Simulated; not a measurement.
Born–Oppenheimer molecular dynamics of BH8NSi (11 atoms, charge 0, multiplicity 1). It starts at the highest image of a converged band. Of that band: Neighbouring images differ by up to 1.8 eV, so the band resolves the path poorly. A vibrational analysis at the climbing image gives one clearly imaginary mode, 1440i cm⁻¹: a first-order saddle point.

Level of theory: RKS PBE0-D4/6-31G*.

| Item | Value |
| --- | --- |
| ensemble | NVE (velocity Verlet) |
| time step | 0.5 fs |
| steps asked | 200 |
| starting velocities drawn for | 300 K |
| seed | 10591 |

First frame:

```xyz
11
Properties=species:S:1:pos:R:3
B -0.270 0.232 0.577
N 0.306 -0.299 1.936
H -0.332 -0.754 2.571
H 1.230 -0.706 1.929
H 0.466 0.101 -0.366
H -1.448 0.042 0.422
Si -0.335 2.449 0.587
H -0.903 2.546 -0.785
H -1.270 3.133 1.532
H 0.957 3.201 0.614
H 0.139 1.028 1.630
```

Task: What does the run give?

Result: All steps were run.

* steps done: 200
* time covered: 100 fs
* mean temperature over the second half: 1600 K
* spread of the potential energy over the second half: 5.9 meV per atom
* mean potential energy of the second half above the start: -137.4 meV per atom

The conserved energy stayed within 0.17 meV per atom of its start (net change 0.061 meV per atom), so the integration is sound. The kinetic energy rose, since the run started high on the potential surface and went downhill. It ends in pieces (BH4N + H4Si), so much of that is their flight and rotation, not heat. A run of 0.1 ps of so small a system gives no equilibrium averages. The orbitals stay closed-shell, which can raise the energy where a bond breaks towards radicals; this wasn't checked here.

Task: What happens to the structure?

Result: Between its relaxed ends the band would form B1–Si7, N2–H11 and break Si7–H11. These pairs go: B1–Si7 2.22 → 5.32 Å, N2–H11 1.37 → 6.79 Å, Si7–H11 1.83 → 1.40 Å. In the last frame they stand as before the step (other bonds may differ from the relaxed reactants and products). Also parted: B1–H11 1.38 → 5.89 Å. It ends as BH4N + H4Si. Pairs count as bonded within 1.25 times the sum of covalent radii (0.12 Å more for H–H). The details hang on the random start.

Task: How do temperature and energy run in time?

Result: 
```tsv
time (fs)	T (K)	potential energy less start (eV)	conserved less start (meV/atom)
0	300	0.000	0.00
8	307	-0.007	0.02
16	494	-0.225	0.01
24	846	-0.634	0.03
32	1220	-1.070	0.04
40	1478	-1.369	0.07
48	1350	-1.220	0.13
56	1646	-1.565	0.07
64	1625	-1.542	0.03
72	1585	-1.496	-0.02
80	1550	-1.454	0.06
88	1687	-1.614	-0.01
96	1625	-1.542	-0.01
```

Run time: 6.9 min on 1 thread of Arm Neoverse V2, with other jobs on the host, peak memory 0.12 GiB.
